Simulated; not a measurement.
Results of LC-ωPBE (PAW) for litharge SnO.

Input:

Input:
```yaml
crystal:
  lattice:
    - [3.801, 0.0, 0.0]
    - [0.0, 3.801, 0.0]
    - [0.0, 0.0, 4.835]
  atoms:
    - { symbol: Sn, position: [0.5, 0.0, 0.7631] }
    - { symbol: Sn, position: [0.0, 0.5, 0.2369] }
    - { symbol: O, position: [0.5, 0.5, 0.0] }
    - { symbol: O, position: [0.0, 0.0, 0.0] }
basis:
  ecutwfc: 460
  ecutrho_ratio: 4
  xc_grid: 2
kpoints:
  mp_grid: { grid: [8, 8, 6] }
hamiltonian:
  xc: lc_wpbe
  dispersion: none
  pseudopotentials: { kind: paw }
scf:
  occupations: { method: fermi_dirac, width: 0.01 }
  convergence: { dr2_threshold: 0.0000000004 }
output:
  forces: true
  stress: true
  eigenvalues: true
```

Question: How many irreducible k-points, plane waves at Γ does the program set up, and what pressure does the run end with?

Answer: 60 irreducible k-points, 1577 plane waves at Γ; P = -2.33 GPa, so the cell is stretched on average and its volume would shrink at this level.

Output (set-up and result lines):

```
WARN output.stress: scf.exx.energy_threshold = 1e-6 eV is looser than the 4e-8 eV advised for a stress under a hybrid functional (1e-8 eV for each atom of the …
Crystal: 4 atoms, lattice volume = 69.854 Å³
Basis set: ecut = 460 eV, 1577 PW (Γ), exchange–correlation on 54×54×72 points (8 copies of the dense FFT grid, shifted against one another)
Bands: 24, of which v1, the nominal top of the filled ones, is band 20 counted from 1 (19 counted from 0)
Symmetry: 16 space group operations
Space group: P4/nmm (ITA 129), of the structure as read, at distance tolerance 4.1e-5 Å
k-points: 60 of 384
SCF iter   1: F=—  HF=-13183.362970 eV  |F-HF|=—  |Δ(HF+E_count)|=         —  Δρ=1.99e-3  dr2=1.72e-3
SCF iter   2: F=—  HF=-13183.364766 eV  |F-HF|=—  |Δ(HF+E_count)|=   1.80e-3  Δρ=1.01e-3  dr2=3.32e-4
  ...
Crystal: 4 atoms, lattice volume = 69.854 Å³
Initial density: handed on by an earlier stage of this run
Functional: x = pbe(κ = 0.804, μ = 0.2195149727645171) + 1 (exact − pbe) at long range (ω = 0.7558904498503081 Å⁻¹), c = pbe(β = 0.06672455060314922)
SCF 2 converged in 8 iterations: F = -13181.073418 eV  dr2 = 3.29e-11
Crystal: 4 atoms, lattice volume = 69.854 Å³
Crystal: 4 atoms, lattice volume = 69.854 Å³
Crystal: 4 atoms, lattice volume = 69.854 Å³
SCF iter   4: F=—  HF=-13181.208346 eV  |F-HF|=—  |Δ(HF+E_count)|=  4.29e-10  Δρ=8.82e-7  dr2=4.21e-10
SCF iter   5: F=-13181.208346 eV  HF=-13181.208346 eV  |F-HF|=2.36e-11  |Δ(HF+E_count)|=  1.31e-10  Δρ=2.55e-7  dr2=2.44e-11
SCF 5 converged in 5 iterations: F = -13181.208346 eV  dr2 = 2.44e-11
Free energy (F): -13181.208346 eV
Internal energy: -13181.208346 eV  (E = F + TS)
E sigma→0 (E₀):  -13181.208346 eV
Fermi energy:    10.024100 eV
--- Forces (eV/Å), atoms counted from 1 ---
  atom   1  Sn     0.00000000     0.00000000     0.48245231
  atom   2  Sn     0.00000000     0.00000000    -0.48245231
  atom   3  O     -0.00000000     0.00000000    -0.00000000
  atom   4  O      0.00000000     0.00000000    -0.00000000
--- Stress (GPa, compression-positive) ---
       -2.701364       0.000000       0.000000
        0.000000      -2.701364       0.000000
        0.000000       0.000000      -1.576839
  P = ⅓ Tr σ = -2.3265 GPa (-23.265 kbar)
```

The PAW data were made under PBE.

Note: cell and atoms aren't relaxed at this level (largest force component 0.48 eV/Å, pressure -2.3 GPa).

The program is a first-principles code.
